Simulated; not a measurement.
hydrogen fluoride, charge -1, doublet, at the geometry of the source list (a state made from the parent by changing its charge; the spin is typed, not shown lowest) (a gas-phase anion, which may not be bound at this level); CCSD(T)/6-31G*.

Here is a job for the program.
Input:
```yaml
crystal:
  periodic: [false, false, false]
  atoms:
    - {symbol: F, position_ang: [0.46630000, 0.00000000, 0.00000000]}
    - {symbol: H, position_ang: [-0.46630000, 0.00000000, 0.00000000]}
basis:
  gaussian:
    orbitals: 6-31G*
    fitting: {mean_field: cc-pVTZ-JKFIT, correlation: cc-pVTZ-RIFIT}
total_charge: -1
magnetization: {spin_polarized: true, initial_magnetization: 1}
correlation: {method: ccsd_t}
```

What the program printed (banner, timings and long lists left out):

```
Functional definition: HF
109 factors; integrals over basis functions are off by at most 5.5e-2 eV
111 factors; integrals over basis functions are off by at most 2.3e-1 eV
mean field evaluation 1: about -2713.9042 eV, gradient 2.5e1 eV
mean field evaluation 2: about -2715.2801 eV, gradient 1.4e1 eV
mean field evaluation 4: about -2715.7911 eV, gradient 5.2e-1 eV
mean field evaluation 8: about -2713.9042 eV, gradient 2.5e1 eV
mean field -2715.79423325 eV, -99.8035972406 hartree, gradient 9.6e-7 eV, S^2 0.751312; 0 other end points of the search recorded, 0 dependent functions left out
1 core orbitals not correlated
reference -2715.79423325 eV, -99.8035972406 hartree; 5, 4 occupied and 11, 12 virtual orbitals, 111 factors
second order -4.91096996 eV of doubles, -0.00000000 eV of singles
cycle   1  -4.92326419 eV  change   -1.2e-2 eV  update   2.8e-2
cycle   2  -4.98916549 eV  change   -6.6e-2 eV  update   6.5e-3
cycle   3  -5.00052500 eV  change   -1.1e-2 eV  update   2.1e-3
cycle   4  -5.00050872 eV  change    1.6e-5 eV  update   2.9e-4
cycle   5  -5.00051153 eV  change   -2.8e-6 eV  update   7.8e-5
cycle   6  -5.00050845 eV  change    3.1e-6 eV  update   2.2e-5
cycle   7  -5.00050541 eV  change    3.0e-6 eV  update   5.2e-6
perturbative correction -0.04130944 eV, -0.0015180940 hartree
Total energy: -2720.83604810 eV, -99.9888805188 hartree
```
